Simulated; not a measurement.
Spectroscopic constants of F2, closed-shell singlet (the spin of the measured ground state).

D_e counts from the fitted minimum to each atom's lowest state at the same level, without counterpoise. The singlet is restricted.

Cores are frozen in the correlated methods. CBS: X⁻³ extrapolation of the correlation energy, Hartree–Fock from the larger set.

Codes used: the program.

Predict the bond energy D_e from CCSD(T)/aug-cc-pVTZ.

36.4 kcal/mol

What bond energy D_e does CCSD(T)/CBS(aug-cc-pVQZ, aug-cc-pV5Z) give?

38.4 kcal/mol

Predict the bond energy D_e from B97M-V/def2-TZVPP.

38.9 kcal/mol

Doubts at one or more of the structures used: a restricted determinant that unrestricted orbitals would lower (CCSD(T)/aug-cc-pVTZ, CCSD(T)/CBS(aug-cc-pVQZ, aug-cc-pV5Z)).
